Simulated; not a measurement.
Mulliken charges of `C#CSCN` from ωB97M-V/def2-TZVPP (PBE0-D4/def2-TZVP geometry).

```json
{"atom": "C1", "x (Å)": "-0.582", "y (Å)": "-0.041", "z (Å)": "2.381", "charge (e)": "0.002"}
{"atom": "C2", "x (Å)": "-0.129", "y (Å)": "-0.666", "z (Å)": "1.454", "charge (e)": "-0.387"}
{"atom": "S3", "x (Å)": "0.524", "y (Å)": "-1.518", "z (Å)": "0.173", "charge (e)": "0.017"}
{"atom": "C4", "x (Å)": "-0.007", "y (Å)": "-0.388", "z (Å)": "-1.216", "charge (e)": "-0.143"}
{"atom": "N5", "x (Å)": "0.446", "y (Å)": "0.951", "z (Å)": "-1.165", "charge (e)": "-0.263"}
{"atom": "H6", "x (Å)": "-0.991", "y (Å)": "0.490", "z (Å)": "3.208", "charge (e)": "0.240"}
{"atom": "H7", "x (Å)": "0.375", "y (Å)": "-0.900", "z (Å)": "-2.101", "charge (e)": "0.132"}
{"atom": "H8", "x (Å)": "-1.096", "y (Å)": "-0.421", "z (Å)": "-1.232", "charge (e)": "0.153"}
{"atom": "H9", "x (Å)": "0.086", "y (Å)": "1.431", "z (Å)": "-0.349", "charge (e)": "0.132"}
{"atom": "H10", "x (Å)": "1.456", "y (Å)": "1.011", "z (Å)": "-1.150", "charge (e)": "0.118"}
```

Q: By hand: the dipole of these point charges (1 e Å = 4.8032 D).

A: Σ q r = (-0.231, 0.280, 0.048) e Å, of length 0.366 e Å = 1.76 D.

Q: How does the dipole of the full density compare? (Best estimate.)

A: Computed: (0.010, 0.194, -0.075) e Å, 1.00 D; the point charges give 1.76 times that, at 51° from its direction.

Point charges leave out the atoms' own dipoles, such as those of lone pairs, and Mulliken's split depends on the basis, so the two needn't agree.

Wall times of runs on this molecule (10 atoms): PBE0-D4/def2-TZVPP single point, 3 s; B97M-V/def2-TZVPP single point, 6 s; wB97M-V/def2-TZVPP single point, 10 s; PBE0-D4/def2-TZVP relaxation, 34 s; PBE0-D4/def2-TZVP vibrational analysis, 2.4 min. They ran on 4 threads (processor not recorded). The program was a development build.
